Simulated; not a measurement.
Geometry (Å), basis def2-TZVP:
```xyz
5

F      1.05966    -0.62878    -0.37663
C      0.01970    -0.01648     0.07370
F     -1.09079    -0.66944    -0.31755
F     -0.08371     1.24076    -0.50820
H      0.00663     0.11064     1.13888
```

Output of a run of the program:

```
WARN dft: RAYON_NUM_THREADS=1 ignored (pool sized by the plan → 1); use --threads N
Functional definition: B3LYP
integrals: 0.03 GiB planned
692 factors; their error is unknown
mean field: 0.49 GiB planned
mean field evaluation 1: about -9202.4778 eV, gradient 2.1e1 eV
mean field evaluation 2: about -9201.4536 eV, gradient 2.6e1 eV
mean field evaluation 4: about -9204.3448 eV, gradient 2.0e0 eV
mean field evaluation 8: about -9204.3615 eV, gradient 9.4e-2 eV
mean field evaluation 16: about -9204.3837 eV, gradient 8.3e-4 eV
mean field evaluation 32: about -9203.6343 eV, gradient 4.8e0 eV
mean field -9204.38372361 eV, -338.2548628874 hartree, gradient 2.0e-5 eV, S^2 0.750610; 4 other end points of the search recorded, 0 dependent functions left out
the calculation of the forces begins
reference -9204.38390123 eV, -338.2548694147 hartree; 18, 17 occupied and 112, 113 virtual orbitals, 692 factors
relax step   1: F+E_penalty+E_count = -9204.45661784 eV  Δ(F+E_penalty+E_count) = +0.000e0 eV  max|allowed force component| = 2.946e0 eV/Å  Δτ_max = 0.0000 Å  (56 SCF iters, accepted)
these checks for a lower state are left out or cut short: starts, cluster_reference, orbital_swaps, neighbouring_geometries, increment
integrals: 0.03 GiB planned
692 factors; their error is unknown
mean field: 0.49 GiB planned
mean field -9204.62151385 eV, -338.2636015174 hartree, gradient 2.1e-5 eV, S^2 0.750739; 0 other end points of the search recorded, 0 dependent functions left out
the calculation of the forces begins
reference -9204.62168835 eV, -338.2636079301 hartree; 18, 17 occupied and 112, 113 virtual orbitals, 692 factors
relax step   2: F+E_penalty+E_count = -9204.69424183 eV  Δ(F+E_penalty+E_count) = -2.376e-1 eV  max|allowed force component| = 1.939e0 eV/Å  Δτ_max = 0.0591 Å  (40 SCF iters, accepted)
these checks for a lower state are left out or cut short: starts, cluster_reference, orbital_swaps, neighbouring_geometries, increment
integrals: 0.03 GiB planned
692 factors; their error is unknown
mean field: 0.49 GiB planned
mean field -9204.89547866 eV, -338.2736695386 hartree, gradient 5.6e-5 eV, S^2 0.750973; 0 other end points of the search recorded, 0 dependent functions left out
the calculation of the forces begins
reference -9204.89565171 eV, -338.2736758980 hartree; 18, 17 occupied and 112, 113 virtual orbitals, 692 factors
relax step   3: F+E_penalty+E_count = -9204.96810534 eV  Δ(F+E_penalty+E_count) = -2.739e-1 eV  max|allowed force component| = 1.380e0 eV/Å  Δτ_max = 0.1354 Å  (42 SCF iters, accepted)
these checks for a lower state are left out or cut short: starts, cluster_reference, orbital_swaps, neighbouring_geometries, increment
integrals: 0.03 GiB planned
692 factors; their error is unknown
mean field: 0.49 GiB planned
mean field -9205.17238866 eV, -338.2838457933 hartree, gradient 1.6e-5 eV, S^2 0.751724; 0 other end points of the search recorded, 0 dependent functions left out
the calculation of the forces begins
reference -9205.17254974 eV, -338.2838517127 hartree; 18, 17 occupied and 112, 113 virtual orbitals, 692 factors
relax step   4: F+E_penalty+E_count = -9205.25385451 eV  Δ(F+E_penalty+E_count) = -2.857e-1 eV  max|allowed force component| = 1.179e0 eV/Å  Δτ_max = 0.1944 Å  (39 SCF iters, accepted)
these checks for a lower state are left out or cut short: starts, cluster_reference, orbital_swaps, neighbouring_geometries, increment
integrals: 0.03 GiB planned
692 factors; their error is unknown
mean field: 0.49 GiB planned
mean field evaluation 64: about -9205.3619 eV, gradient 8.2e-5 eV
mean field -9205.36186859 eV, -338.2908090521 hartree, gradient 1.3e-5 eV, S^2 0.752997; 0 other end points of the search recorded, 0 dependent functions left out
the calculation of the forces begins
reference -9205.36203355 eV, -338.2908151143 hartree; 18, 17 occupied and 112, 113 virtual orbitals, 692 factors
relax step   5: F+E_penalty+E_count = -9205.44719924 eV  Δ(F+E_penalty+E_count) = -1.933e-1 eV  max|allowed force component| = 1.125e0 eV/Å  Δτ_max = 0.1954 Å  (40 SCF iters, accepted)
these checks for a lower state are left out or cut short: starts, cluster_reference, orbital_swaps, neighbouring_geometries, increment
integrals: 0.03 GiB planned
[...]
relax step  14: F+E_penalty+E_count = -9205.56901622 eV  Δ(F+E_penalty+E_count) = -1.609e-4 eV  max|allowed force component| = 1.298e-2 eV/Å  Δτ_max = 0.0167 Å  (35 SCF iters, accepted)
these checks for a lower state are left out or cut short: starts, cluster_reference, orbital_swaps, neighbouring_geometries, increment
integrals: 0.03 GiB planned
692 factors; their error is unknown
mean field: 0.49 GiB planned
mean field -9205.48695195 eV, -338.2954057809 hartree, gradient 9.0e-6 eV, S^2 0.755424; 0 other end points of the search recorded, 0 dependent functions left out
the calculation of the forces begins
reference -9205.48714499 eV, -338.2954128750 hartree; 18, 17 occupied and 112, 113 virtual orbitals, 692 factors
relax step  15: F+E_penalty+E_count = -9205.56915145 eV  Δ(F+E_penalty+E_count) = -1.352e-4 eV  max|allowed force component| = 1.985e-2 eV/Å  Δτ_max = 0.0117 Å  (35 SCF iters, accepted)
these checks for a lower state are left out or cut short: starts, cluster_reference, orbital_swaps, neighbouring_geometries, increment
integrals: 0.03 GiB planned
692 factors; their error is unknown
mean field: 0.49 GiB planned
mean field -9205.48708217 eV, -338.2954105664 hartree, gradient 9.3e-6 eV, S^2 0.755438; 0 other end points of the search recorded, 0 dependent functions left out
the calculation of the forces begins
reference -9205.48727615 eV, -338.2954176950 hartree; 18, 17 occupied and 112, 113 virtual orbitals, 692 factors
relax step  16: F+E_penalty+E_count = -9205.56934339 eV  Δ(F+E_penalty+E_count) = -1.919e-4 eV  max|allowed force component| = 2.637e-2 eV/Å  Δτ_max = 0.0141 Å  (35 SCF iters, accepted)
these checks for a lower state are left out or cut short: starts, cluster_reference, orbital_swaps, neighbouring_geometries, increment
integrals: 0.03 GiB planned
692 factors; their error is unknown
mean field: 0.49 GiB planned
mean field -9205.48728823 eV, -338.2954181391 hartree, gradient 9.8e-6 eV, S^2 0.755464; 0 other end points of the search recorded, 0 dependent functions left out
the calculation of the forces begins
reference -9205.48748313 eV, -338.2954253016 hartree; 18, 17 occupied and 112, 113 virtual orbitals, 692 factors
relax step  17: F+E_penalty+E_count = -9205.56963275 eV  Δ(F+E_penalty+E_count) = -2.894e-4 eV  max|allowed force component| = 3.198e-2 eV/Å  Δτ_max = 0.0174 Å  (35 SCF iters, accepted)
these checks for a lower state are left out or cut short: starts, cluster_reference, orbital_swaps, neighbouring_geometries, increment
integrals: 0.03 GiB planned
692 factors; their error is unknown
mean field: 0.49 GiB planned
mean field -9205.48758244 eV, -338.2954289509 hartree, gradient 1.1e-5 eV, S^2 0.755507; 0 other end points of the search recorded, 0 dependent functions left out
the calculation of the forces begins
reference -9205.48777730 eV, -338.2954361121 hartree; 18, 17 occupied and 112, 113 virtual orbitals, 692 factors
relax step  18: F+E_penalty+E_count = -9205.57003661 eV  Δ(F+E_penalty+E_count) = -4.039e-4 eV  max|allowed force component| = 3.547e-2 eV/Å  Δτ_max = 0.0208 Å  (35 SCF iters, accepted)
these checks for a lower state are left out or cut short: starts, cluster_reference, orbital_swaps, neighbouring_geometries, increment
integrals: 0.03 GiB planned
692 factors; their error is unknown
mean field: 0.49 GiB planned
mean field evaluation 160: about -9205.4548 eV, gradient 9.9e-1 eV
mean field -9205.48791842 eV, -338.2954412982 hartree, gradient 1.2e-5 eV, S^2 0.755567; 0 other end points of the search recorded, 0 dependent functions left out
the calculation of the forces begins
reference -9205.48811218 eV, -338.2954484186 hartree; 18, 17 occupied and 112, 113 virtual orbitals, 692 factors
relax step  19: F+E_penalty+E_count = -9205.57050676 eV  Δ(F+E_penalty+E_count) = -4.702e-4 eV  max|allowed force component| = 3.536e-2 eV/Å  Δτ_max = 0.0229 Å  (34 SCF iters, accepted)
these checks for a lower state are left out or cut short: starts, cluster_reference, orbital_swaps, neighbouring_geometries, increment
integrals: 0.03 GiB planned
692 factors; their error is unknown
mean field: 0.49 GiB planned
mean field -9205.46744146 eV, -338.2946887838 hartree, gradient 1.4e-5 eV, S^2 0.756771; 0 other end points of the search recorded, 0 dependent functions left out
the calculation of the forces begins
reference -9205.46762896 eV, -338.2946956742 hartree; 18, 17 occupied and 112, 113 virtual orbitals, 692 factors
relax step  20: F+E_penalty+E_count = -9205.55104410 eV  Δ(F+E_penalty+E_count) = +1.946e-2 eV  max|allowed force component| = 3.044e-1 eV/Å  Δτ_max = 0.1958 Å  (39 SCF iters, rejected (line search))
these checks for a lower state are left out or cut short: starts, cluster_reference, orbital_swaps, neighbouring_geometries, increment
integrals: 0.03 GiB planned
692 factors; their error is unknown
mean field: 0.49 GiB planned
mean field -9205.48811848 eV, -338.2954486501 hartree, gradient 1.1e-5 eV, S^2 0.755577; 0 other end points of the search recorded, 0 dependent functions left out
the calculation of the forces begins
reference -9205.48831127 eV, -338.2954557351 hartree; 18, 17 occupied and 112, 113 virtual orbitals, 692 factors
relax step  21: F+E_penalty+E_count = -9205.57089352 eV  Δ(F+E_penalty+E_count) = -3.868e-4 eV  max|allowed force component| = 1.621e-2 eV/Å  Δτ_max = 0.0190 Å  (35 SCF iters, accepted)
these checks for a lower state are left out or cut short: starts, cluster_reference, orbital_swaps, neighbouring_geometries, increment
integrals: 0.03 GiB planned
692 factors; their error is unknown
mean field: 0.49 GiB planned
mean field -9205.48821159 eV, -338.2954520720 hartree, gradient 1.6e-5 eV, S^2 0.755818; 0 other end points of the search recorded, 0 dependent functions left out
the calculation of the forces begins
reference -9205.48840279 eV, -338.2954590983 hartree; 18, 17 occupied and 112, 113 virtual orbitals, 692 factors
relax step  22: F+E_penalty+E_count = -9205.57137890 eV  Δ(F+E_penalty+E_count) = -4.854e-4 eV  max|allowed force component| = 4.516e-2 eV/Å  Δτ_max = 0.0579 Å  (34 SCF iters, accepted)
these checks for a lower state are left out or cut short: starts, cluster_reference, orbital_swaps, neighbouring_geometries, increment
integrals: 0.03 GiB planned
692 factors; their error is unknown
mean field: 0.49 GiB planned
mean field evaluation 192: about -9205.4881 eV, gradient 7.5e-5 eV
mean field -9205.48812458 eV, -338.2954488742 hartree, gradient 1.1e-5 eV, S^2 0.755723; 0 other end points of the search recorded, 0 dependent functions left out
the calculation of the forces begins
reference -9205.48831483 eV, -338.2954558660 hartree; 18, 17 occupied and 112, 113 virtual orbitals, 692 factors
relax step  23: F+E_penalty+E_count = -9205.57146967 eV  Δ(F+E_penalty+E_count) = -9.077e-5 eV  max|allowed force component| = 1.135e-2 eV/Å  Δτ_max = 0.0147 Å  (34 SCF iters, accepted)
these checks for a lower state are left out or cut short: starts, cluster_reference, orbital_swaps, neighbouring_geometries, increment
integrals: 0.03 GiB planned
692 factors; their error is unknown
mean field: 0.49 GiB planned
mean field -9205.48829486 eV, -338.2954551320 hartree, gradient 1.0e-5 eV, S^2 0.755766; 0 other end points of the search recorded, 0 dependent functions left out
the calculation of the forces begins
reference -9205.48848570 eV, -338.2954621454 hartree; 18, 17 occupied and 112, 113 virtual orbitals, 692 factors
relax step  24: F+E_penalty+E_count = -9205.57152911 eV  Δ(F+E_penalty+E_count) = -5.944e-5 eV  max|allowed force component| = 4.453e-3 eV/Å  Δτ_max = 0.0087 Å  (35 SCF iters, accepted)
these checks for a lower state are left out or cut short: starts, cluster_reference, orbital_swaps, neighbouring_geometries, increment
integrals: 0.03 GiB planned
692 factors; their error is unknown
mean field: 0.49 GiB planned
mean field -9205.48830118 eV, -338.2954553642 hartree, gradient 1.8e-5 eV, S^2 0.755762; 0 other end points of the search recorded, 0 dependent functions left out
the calculation of the forces begins
reference -9205.48849205 eV, -338.2954623787 hartree; 18, 17 occupied and 112, 113 virtual orbitals, 692 factors
relax step  25: F+E_penalty+E_count = -9205.57153002 eV  Δ(F+E_penalty+E_count) = -9.073e-7 eV  max|allowed force component| = 4.458e-3 eV/Å  Δτ_max = 0.0009 Å  (26 SCF iters, accepted)
these checks for a lower state are left out or cut short: starts, cluster_reference, orbital_swaps, neighbouring_geometries, increment
integrals: 0.03 GiB planned
692 factors; their error is unknown
mean field: 0.49 GiB planned
mean field -9205.48831003 eV, -338.2954556894 hartree, gradient 2.4e-5 eV, S^2 0.755758; 0 other end points of the search recorded, 0 dependent functions left out
the calculation of the forces begins
reference -9205.48850095 eV, -338.2954627056 hartree; 18, 17 occupied and 112, 113 virtual orbitals, 692 factors
relax step  26: F+E_penalty+E_count = -9205.57153044 eV  Δ(F+E_penalty+E_count) = -4.148e-7 eV  max|allowed force component| = 8.971e-4 eV/Å  Δτ_max = 0.0010 Å  (25 SCF iters, accepted)
integrals: 0.03 GiB planned
692 factors; their error is unknown
mean field: 0.49 GiB planned
mean field evaluation 224: about -9205.4618 eV, gradient 1.9e-1 eV
mean field -9205.48831003 eV, -338.2954556894 hartree, gradient 2.3e-5 eV, S^2 0.755758; 1 other end points of the search recorded, 0 dependent functions left out
the calculation of the forces begins
reference -9205.48850095 eV, -338.2954627056 hartree; 18, 17 occupied and 112, 113 virtual orbitals, 692 factors
Total energy: -9205.57172136 eV, -338.2985209993 hartree
Atom 0 at     1.076154    -0.596638    -0.484316 Å, force     0.000082    -0.000096     0.000291 eV/Å
Atom 1 at    -0.021674     0.131111    -0.025622 Å, force    -0.000270     0.000138    -0.000897 eV/Å
Atom 2 at    -1.100523    -0.656106    -0.427640 Å, force     0.000119    -0.000007     0.000363 eV/Å
Atom 3 at    -0.075332     1.202521    -0.961077 Å, force     0.000045     0.000087     0.000216 eV/Å
Atom 4 at     0.032857    -0.044191     1.908850 Å, force     0.000024    -0.000122     0.000027 eV/Å
Dipole moment:    -0.021720    -0.031430    -0.875388 e Å
```

Task: Write an input that produces this run.

Result: One answer among several that fit: 
Input:
```yaml
crystal:
  periodic: [false, false, false]
  atoms:
    - {symbol: F, position_ang: [1.05966337, -0.62877527, -0.37663306]}
    - {symbol: C, position_ang: [0.01969686, -0.01648450, 0.07369601]}
    - {symbol: F, position_ang: [-1.09079166, -0.66943539, -0.31754717]}
    - {symbol: F, position_ang: [-0.08371420, 1.24075678, -0.50819839]}
    - {symbol: H, position_ang: [0.00662749, 0.11063656, 1.13887778]}
basis:
  gaussian:
    orbitals: def2-TZVP
hamiltonian:
  xc: b3lyp
  dispersion: d3bj
total_charge: -1
magnetization: {spin_polarized: true, initial_magnetization: 1}
relax: {f_tol: 0.002, max_steps: 150}
```
